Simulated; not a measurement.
Input file for the program: R-r2SCAN/def2-TZVPPD on CH3F (SMILES CF) with ghost functions. Files ending in .json are basis or fitting sets from the Basis Set Exchange.

Input:
```yaml
crystal:
  periodic: [false, false, false]
  atoms:
    - {symbol: C, position_ang: [0.11222213, -0.04245960, 3.98740683]}
    - {symbol: F, position_ang: [-0.52967812, 1.09254928, 3.50372046]}
    - {symbol: H, position_ang: [0.96141597, 0.26877351, 4.59702934]}
    - {symbol: H, position_ang: [-0.59467987, -0.61443084, 4.58973145]}
    - {symbol: H, position_ang: [0.45413917, -0.63811741, 3.14065070]}
basis:
  gaussian:
    orbitals: def2-TZVPPD.json
    ghost_atoms:
      - {symbol: C, position_ang: [0.00921336, -0.06723437, 0.19097256]}
      - {symbol: H, position_ang: [-0.35869810, 0.61287556, 0.95730673]}
      - {symbol: H, position_ang: [-0.43650266, -1.05181114, 0.33060710]}
      - {symbol: H, position_ang: [-0.25914949, 0.31170942, -0.79431912]}
      - {symbol: H, position_ang: [1.09373677, -0.14630387, 0.26221970]}
hamiltonian:
  xc: {name: r2SCAN}
scf: {lower_state_search: off}
```

The head of its log:

```
WARN dft: RAYON_NUM_THREADS=1 ignored (pool sized by the plan → 1); use --threads N
Functional definition: r2SCAN
these checks for a lower state are left out or cut short: stability, starts, cluster_reference, orbital_swaps, neighbouring_geometries, increment
integrals: 0.10 GiB planned
912 factors; their error is unknown
mean field: 0.93 GiB planned
mean field evaluation 1: about -3799.4014 eV, gradient 3.7e1 eV
mean field evaluation 2: about -3798.5767 eV, gradient 4.2e1 eV
```

### Question
Give the final energy of this run.

### Answer
-139.7336 hartree.
